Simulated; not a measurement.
A nudged elastic band was laid between two geometries of BH₄SSi (7 atoms, charge 0, multiplicity 2).

All numbers below come from UKS PBE0-D4/def2-SVP.

- movable images: 7
- climbing image: yes
- spring: 5.0 eV/Å²
- optimiser: quadratic models (default)
- start path: IDPP
- force threshold: 0.05 eV/Å
- iteration limit: 53
- end points: relaxed

Image 0:

```xyz
7
Properties=species:S:1:pos:R:3
Si -1.178 0.431 -0.650
B 0.266 -0.203 0.482
S 1.929 -0.321 -0.162
H -2.581 0.549 -0.168
H -1.016 0.848 -2.071
H 0.034 -0.517 1.623
H 2.545 -0.786 0.947
```

Image 8:

```xyz
7
Properties=species:S:1:pos:R:3
Si -1.028 0.349 -0.480
B 0.234 -0.309 0.835
S 1.976 -0.551 0.539
H -2.480 0.547 -0.220
H -0.630 0.713 -1.871
H -0.126 -0.593 1.951
H 2.054 -0.155 -0.754
```

Which bonds break or form, and what moves?

No bond is made or broken. The dihedral Si1–B2–S3–H7 goes from 180 to 0°.

Give the energies along the band, and the barrier.

The run converged. The highest image is number 4 of 0 to 8, 67.4 kJ/mol above the first end and 69.8 kJ/mol above the last; the last end lies 2.4 kJ/mol below the first. A vibrational analysis at the climbing image gives one clearly imaginary mode, 613i cm⁻¹: a first-order saddle point.

| image | path coordinate (Å) | energy (kJ/mol) | dihedral Si1–B2–S3–H7 (°) |
| --- | --- | --- | --- |
| 0 | 0.00 | 0.0 | 180 |
| 1 | 0.41 | 5.6 | 164 |
| 2 | 0.83 | 23.9 | 140 |
| 3 | 1.24 | 50.6 | 115 |
| 4 | 1.65 | 67.4 | 91 |
| 5 | 2.06 | 50.5 | 65 |
| 6 | 2.47 | 18.5 | 36 |
| 7 | 2.87 | 0.6 | 8 |
| 8 | 3.28 | -2.4 | 0 |

What is the geometry of the highest image?


```xyz
7
Properties=species:S:1:pos:R:3
Si -0.975 0.668 -0.485
B 0.077 -0.606 0.528
S 1.684 -1.236 -0.174
H -2.298 1.210 -0.053
H -0.555 1.239 -1.797
H -0.352 -1.019 1.581
H 2.419 -0.257 0.399
```

What are the harmonic wavenumbers there?

613i, 165, 274, 369, 490, 546, 677, 733, 803, 925, 1021, 2232, 2260, 2613, 2704 cm⁻¹.

The band took 5 iterations and about 2.6 core-minutes.

Run time: 2.6 min on 1 thread of Arm Neoverse V1, on a shared host, peak memory 0.17 GiB.
